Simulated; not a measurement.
Input file:

```yaml
crystal:
  periodic: [false, false, false]
  atoms:
    - {symbol: C, position_ang: [0.000000, 0.000000, 1.853700]}
    - {symbol: Ga, position_ang: [0.000000, 0.000000, -0.102300]}
    - {symbol: O, position_ang: [0.000000, 0.000000, -1.751400]}
basis:
  gaussian: {orbitals: STO-3G}
total_charge: 1
magnetization: {spin_polarized: false, initial_magnetization: 2}
hamiltonian: {pseudopotentials: {relativity: scalar}}
correlation: {active_space: {window: {electrons: 12, orbitals: 8}, states: [{multiplicity: 3, weights: [0.5, 0.5, 1, 0.5]}, {multiplicity: 5, weights: [1]}], root: 0}}
symmetry: c1
output: {forces: true}
```

```sh
$ dft run in.yaml --threads 1 --pin off --events-out ev --progress --plain --max-ram 2393MiB
```

**Question.** What does the program do with this input?

**Answer.** Refused. The input was made wrong on purpose (unknown input key), so the run isn't a sound calculation of what was asked.
```
Error: YAML parse error: error: line 13 column 1: unknown field `symmetry`, expected one of crystal, accuracy, basis, kpoints, hamiltonian, magnetization, projection, total_charge, correlation, batch, efield, external_charges, scf, relax, neb, saddle, md, ramp, phonons, dielectric, real_time, elastic, magnetic_configurations, gw, evaluate, workflow, output, checkpoint, execution
  --> <input>:13:1
   |
11 | hamiltonian: {pseudopotentials: {relativity: scalar}}
12 | correlation: {active_space: {window: {electrons: 12, orbitals: 8}…
13 | symmetry: c1
   | ^ unknown field `symmetry`, expected one of crystal, accuracy, basis, kpoints, hamiltonian, magnetization, projection, total_charge, correlation, batch, efield, external_charges, scf, relax, neb, saddle, md, ramp, phonons, dielectric, real_time, elastic, magnetic_configurations, gw, evaluate, workflow, output, checkpoint, execution
14 | output: {forces: true}
   |
```

The run behind this (3 atoms in its input) lasted 0.03 s of wall time on one thread of Arm Neoverse V2. The host was shared, so the time is rough. The program was a development build.
